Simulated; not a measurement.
A run for the program: R-CCSD(T)/aug-cc-pVDZ on C2H4 (SMILES C=C) with ghost functions, monomers drawn apart or pushed together.

Input:
```yaml
crystal:
  periodic: [false, false, false]
  atoms:
    - {symbol: C, position_ang: [0.37314402, 0.25876232, 0.06213617]}
    - {symbol: C, position_ang: [-0.34393599, -0.83910783, 0.24960452]}
    - {symbol: H, position_ang: [-0.07468209, 1.17791070, -0.29574088]}
    - {symbol: H, position_ang: [1.43727313, 0.28469253, 0.26315393]}
    - {symbol: H, position_ang: [0.10391927, -1.75658241, 0.61181444]}
    - {symbol: H, position_ang: [-1.40888836, -0.86497179, 0.05307955]}
basis:
  gaussian:
    orbitals: aug-cc-pVDZ
    ghost_atoms:
      - {symbol: Ge, position_ang: [-0.03114373, 0.60617936, 5.28900239]}
      - {symbol: H, position_ang: [-0.03450952, 1.95646032, 4.55982304]}
      - {symbol: H, position_ang: [1.21664553, -0.19478626, 4.89129640]}
      - {symbol: H, position_ang: [-1.29348747, -0.18519735, 4.92112245]}
      - {symbol: H, position_ang: [-0.00931265, 0.84945814, 6.80852438]}
magnetization: {spin_polarized: false}
correlation: {method: ccsd_t, electrons: outside_noble_gas}
scf: {lower_state_search: off}
```

It printed:

```
WARN dft: RAYON_NUM_THREADS=1 ignored (pool sized by the plan → 1); use --threads N
Functional definition: HF
these checks for a lower state are left out or cut short: stability, starts, cluster_reference, orbital_swaps, neighbouring_geometries, increment
integrals: 0.41 GiB planned
1343 factors; integrals over basis functions are off by at most 1.1e-3 eV
mean field: 0.32 GiB planned
mean field evaluation 1: about -2121.8792 eV, gradient 2.6e1 eV
mean field evaluation 2: about -2121.8793 eV, gradient 2.6e1 eV
mean field evaluation 4: about -2123.6643 eV, gradient 1.9e0 eV
mean field evaluation 8: about -2123.6784 eV, gradient 9.0e-5 eV
mean field -2123.67836131 eV, -78.0437402972 hartree, gradient 2.5e-6 eV, S^2 0.000000; 0 other end points of the search recorded, 0 dependent functions left out
2 core orbitals not correlated
reference -2123.67836131 eV, -78.0437402972 hartree; 6, 6 occupied and 146, 146 virtual orbitals, 1343 factors
second order -7.73787513 eV of doubles, -0.00000000 eV of singles
coupled cluster: 1.16 GiB planned
cycle   1  -8.24269940 eV  change   -5.0e-1 eV  update   6.1e-2
cycle   2  -8.49437921 eV  change   -2.5e-1 eV  update   2.1e-2
cycle   3  -8.53007432 eV  change   -3.6e-2 eV  update   8.0e-3
cycle   4  -8.53092048 eV  change   -8.5e-4 eV  update   2.5e-3
cycle   5  -8.53103190 eV  change   -1.1e-4 eV  update   5.5e-4
cycle   6  -8.53103682 eV  change   -4.9e-6 eV  update   1.5e-4
cycle   7  -8.53105410 eV  change   -1.7e-5 eV  update   3.4e-5
cycle   8  -8.53106196 eV  change   -7.9e-6 eV  update   1.1e-5
perturbative correction -0.30067026 eV, -0.0110494282 hartree
Total energy: -2132.51009353 eV, -78.3683004698 hartree
Checks for a lower state left out: stability, starts, cluster_reference, orbital_swaps, neighbouring_geometries, increment
```

The run converged.

Cost: about 19 core-seconds (a rough figure).
